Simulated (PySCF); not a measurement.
Gas-phase reaction: 2 Al(CH3)2OH + CH3CHO (ethanal) + Al(CH3)3 ⇌ 3 AlOH + 3 C3H8

Computed with PySCF and rigid-rotor harmonic-oscillator thermochemistry at 1 bar. S°(298 K) at PBE0/def2-TZVP differs from the NASA 1993 table for AlOH (+24 J/mol/K); whether the harmonic model or the table's entry is off was not settled. † marks an energy on the PBE0/def2-TZVP geometry and frequencies. MP2 freezes the core. All species are closed-shell singlets. Methyl groups turn as free rotors in Al(CH3)2OH, Al(CH3)3. Al(CH3)2OH: computed as isolated molecules; such fragments, hydroxides, amides, oligomers or adducts are transient or little studied in the gas. MP2 isn't extrapolated to the basis-set limit; its ΔH°(298 K) is 103.2 kJ in def2-SVP and 148.6 kJ in def2-TZVPP. The harmonic model lacks anharmonicity and excited electronic states, which grow with temperature; levels with a mode under 35 cm⁻¹ are left out. Internal rotation in CH3CHO (ethanal), C3H8 is treated as a harmonic vibration of one conformer, which makes the entropy rough. Soft modes under 120 cm⁻¹ make the harmonic entropy rough for AlOH.

```
level               ΔE electronic, kJ  ΔH°(298 K), kJ  ΔS°(298 K), J/K  ΔG°(600 K), kJ
------------------  -----------------  --------------  ---------------  --------------
BLYP/def2-TZVP†                    66             111              227             -22
HF/def2-TZVP†                      40              85              227             -48
M06-2X/def2-TZVP†                  84             129              227              -5
MP2/def2-TZVPP†                   103             149              227              15
ωB97M-V/def2-TZVP†                 78             123              227             -11
ωB97X-V/def2-TZVP†                108             153              227              20
```
ΔH° is lowest at HF/def2-TZVP† and highest at ωB97X-V/def2-TZVP†. No reference value is set beside these.
